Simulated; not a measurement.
# BF: active-space calculation, by script

A script is to give an active-space calculation; the system is BF.

Program: an electronic-structure code through its Python package. Level of theory: CASSCF/cc-pVDZ. These are calculated values, not measurements.

## (1) The structure

Bond lengths: B1–F2 1.430 Å.

The script holds or builds the structure itself.

## (2) The script

cas_bf.py

```python
'''Static correlation in BF: natural occupations of an active space.'''

import dft as az

geometry_ang = [
    ('B', [0.0, 0.0, 0.0]),
    ('F', [0.0, 0.0, 1.43]),
]
system = az.Crystal.molecule()
for symbol, xyz in geometry_ang:
    system = system.atom(symbol, xyz)

setup = system.calculation().basis(gaussian='cc-pVDZ').correlation(active_electrons=4, active_orbitals=4)
for method in [None]:
    r = (setup if method is None else setup.correlation(method)).run(threads=1).report
    space = r['configurations']
    state = space['states'][0]
    print(method or 'casscf', f'total {r["free_energy_ev"] / 27.211386246:.6f} Ha, active-space state {state["energy"]["hartree"]:.6f} Ha, mean field {r["reference_energy_ev"] / 27.211386246:.6f} Ha')
    print('  determinants', state['n_determinants'], ' natural occupations', [round(n, 3) for n in space['natural_occupations']])
print('effectively unpaired electrons, sum of min(n, 2 - n):', round(sum(min(n, 2 - n) for n in space['natural_occupations']), 3))
```

## (3) The calls as engine input

The engine receives this input:

```yaml
crystal:
  periodic: [false, false, false]
  atoms:
    - { symbol: B, position_ang: [0.0, 0.0, 0.0] }
    - { symbol: F, position_ang: [0.0, 0.0, 1.43] }
basis:
  gaussian:
    orbitals: cc-pVDZ
correlation:
  active_space:
    window:
      electrons: 4
      orbitals: 4
```

## (4) Launch

The run is started by

```console
$ python cas_bf.py
```

Standard output:

```text
casscf total -124.128184 Ha, active-space state -124.128184 Ha, mean field -124.090998 Ha
  determinants 36  natural occupations [1.999, 1.877, 0.062, 0.061]
effectively unpaired electrons, sum of min(n, 2 - n): 0.246
```

Run time: 0.5 s. Hardware: 1 thread of Arm Neoverse V2, shared host; peak memory 0.13 GiB.

## (5) What the engine kept of the run

From the engine's report, whether the script printed it or not:

| item | value |
| --- | --- |
| SCF cycles in all | 11 |
| orbitals | 28 |
| total energy (eV) | -3377.69995 |

## (6) What came out

```
           quantity                       value
       total energy               -3377.6999 eV
natural occupations  1.999, 1.877, 0.062, 0.061
```

What to keep in mind:
- The geometry is a force-field or estimated start, not a minimum of this method, and the basis set is short of its limit. The active space starts as a window about the frontier orbitals and is then optimised, not chosen by chemistry.
- The spin state was assumed, and another may lie lower.
